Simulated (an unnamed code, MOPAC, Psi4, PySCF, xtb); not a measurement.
Noncovalent pair: HCl (SMILES Cl) (first 2 atoms) with HCl (SMILES Cl); geometry from B3LYP-D3(BJ)/def2-TZVP, rigid monomers moved along the line of their centres of mass till Cl1···H4 is 2.24 Å.
(charge 0, multiplicity 1):
```xyz
4

Cl    -0.1630     0.3794    -0.1016
H      0.9635    -0.2287    -0.1961
Cl     0.3451     0.1519     3.3537
H     -0.0280     0.3372     2.1348
```

| level | interaction energy (meV) | minus MP2/CBS(aug-cc-pV(T+d)Z, aug-cc-pV(Q+d)Z) + ΔCCSD(T)/aug-cc-pV(T+d)Z | cost |
|---|---|---|---|
| AM1 | -47.3 | 9.4 | - |
| PM3 | -76.2 | -19.4 | - |
| GFN1-xTB | -98.9 | -42.1 | - |
| HF/6-31G* (no counterpoise) | 58.6 | 115.4 | - |
| HF/aug-cc-pV(D+d)Z | 69.0 | 125.8 | - |
| HF/aug-cc-pV(T+d)Z | 67.3 | 124.0 | - |
| PBE-D4/def2-TZVPPD | -97.4 | -40.6 | ×1 |
| r2SCAN-D4/def2-TZVPPD | -76.0 | -19.2 | ×2 |
| B3LYP/6-31G* | -16.2 | 40.6 | - |
| B3LYP/def2-TZVPPD | -18.1 | 38.6 | ×1 |
| B3LYP-D3(BJ)/def2-TZVPPD | -74.9 | -18.1 | ×1 |
| B3LYP-D4/def2-TZVPPD | -65.8 | -9.1 | ×1 |
| PBE0-D4/def2-TZVPPD | -81.3 | -24.5 | ×1 |
| M06-2X/6-31G* (no counterpoise) | -55.9 | 0.9 | - |
| MP2/aug-cc-pV(D+d)Z | -29.4 | 27.4 | - |
| SCS-MP2/aug-cc-pV(D+d)Z | 2.2 | 59.0 | - |
| SCS-MP2/aug-cc-pV(T+d)Z | -26.2 | 30.6 | - |
| CCSD(T)/aug-cc-pV(T+d)Z | -40.6 | 16.2 | ×20 |
| MP2/CBS(aug-cc-pV(T+d)Z, aug-cc-pV(Q+d)Z) + ΔCCSD(T)/aug-cc-pV(T+d)Z | -56.8 | 0.0 | ×20 |
| SAPT0/jun-cc-pV(D+d)Z | -4.0 | 52.7 | - |

 The comparison column counts from a level with limits of its own.

The rows run from -98.9 (GFN1-xTB) to 69.0 meV (HF/aug-cc-pV(D+d)Z). The dispersion term adds -56.7 in B3LYP-D3(BJ), -47.7 in B3LYP-D4.

Monomers are frozen at their geometry in the pair; levels with a basis set take the counterpoise correction. Rows marked so take none.

Frozen-core correlation. CBS(a, b) extrapolates the correlation energy as X⁻³ and adds the Hartree–Fock energy of set b. Rows in 6-31G* carry no dispersion term and start afresh at each structure (6-31G* with six Cartesian d functions). The state that AM1, PM3 reach isn't checked.

Programs: unnamed code; MOPAC for AM1, PM3 (differences of heats of formation); Psi4 for SAPT; PySCF for 6-31G* rows, the dispersion terms; xtb for the GFN methods.

Costs are rough ratios of core time to PBE/def2-TZVPPD (about 3 s over the structures, on one shared machine); a dash marks a level with no comparable run of its own.
